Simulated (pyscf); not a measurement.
**Routes from H₂Ga–AsH₂ + silane (SiH₄)**

Candidate steps break at most two bonds and form at most two. Each was searched with GFN2-xTB (tblite) first. Structures and frequencies: ωB97X-D3(BJ)/def2-SVP in PySCF. Energies: ωB97M-D3(BJ)/def2-TZVP, eV, from the separated reactants, singlet surface; ΔG‡ with ideal gas, 1 atm, RRHO with modes under 100 cm⁻¹ raised to 100, one conformer, R ln 2 for chiral ones without a mode under 150 cm⁻¹.

| products | type | ΔE‡ | ΔE | ΔG‡ 298 K | ΔG‡ 900 K | ν‡ (cm⁻¹) |
|---|---|---|---|---|---|---|
| H₃Si–GaH–AsH₂ + H₂ | four-centre exchange | 1.31 | +0.07 | 1.73 | 2.55 | 1342i |
| H₃Si–AsH–GaH₂ + H₂ | four-centre exchange | 2.61 | -0.13 | 2.98 | 3.83 | 1533i |

Row 1: On the reactant side the descent ends in a complex, 0.28 eV under the separated species and 1.41 eV under the saddle at ωB97X-D3(BJ)/def2-TZVP. Row 2: On the reactant side the descent ends in a complex (not fully relaxed), 0.28 eV under the separated species and 2.76 eV under the saddle at ωB97X-D3(BJ)/def2-TZVP. 

Plain bond fissions and candidates not yet searched are not listed, and one of them may be faster. Each barrier is that of the saddle found; lower ones may exist. Elements up to Kr have no core potential and no relativistic terms here.
